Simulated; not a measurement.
C3H4S, SMILES `CC1=CS1`. Total charge 0; spin multiplicity 1. Geometry: relaxed with PBE0-D4/def2-TZVP.

```xyz
8

C    -0.621   -0.604   -0.716
C     0.136    0.131    0.290
C     1.000    0.977    0.692
S     0.201    0.176    2.133
H    -0.455   -1.678   -0.599
H    -0.324   -0.301   -1.722
H    -1.691   -0.422   -0.586
H     1.754    1.721    0.510
```

Problem. What is the dipole moment at B3LYP/def2-TZVPP? (Estimate.)

Solution. The program gave: 2.78 D, with components (0.06, 0.09, -2.78) D in this frame, pointing from negative to positive charge.

Problem. And with PBE, r2SCAN, ωB97M-V? (Best estimate.)

Solution. The calculation gave: PBE 2.77 D, r2SCAN 2.93 D, ωB97M-V 2.77 D.

Problem. Give the Mulliken charges with B3LYP, PBE, ωB97M-V in def2-TZVPP. (An estimate is asked.)

Solution. The program gave:
```tsv
atom	B3LYP	PBE	ωB97M-V
C1	-0.17	-0.17	-0.24
C2	0.02	0.01	0.04
C3	-0.14	-0.10	-0.17
S4	-0.21	-0.22	-0.17
H5	0.11	0.11	0.12
H6	0.10	0.10	0.11
H7	0.11	0.11	0.12
H8	0.20	0.16	0.19
```

B3LYP here is the variant with VWN-RPA as its local correlation; programs differ in this.

Wall times of runs on this molecule (8 atoms): PBE0-D4/def2-TZVPP single point, 2.1 s; B97M-V/def2-TZVPP single point, 8 s; wB97M-V/def2-TZVPP single point, 9 s; PBE0-D4/def2-TZVP relaxation, 21 s; PBE0-D4/def2-TZVP vibrational analysis, 80 s. They ran on 2 threads of Arm Neoverse V2. The hosts were shared with other jobs. The program was a development build.
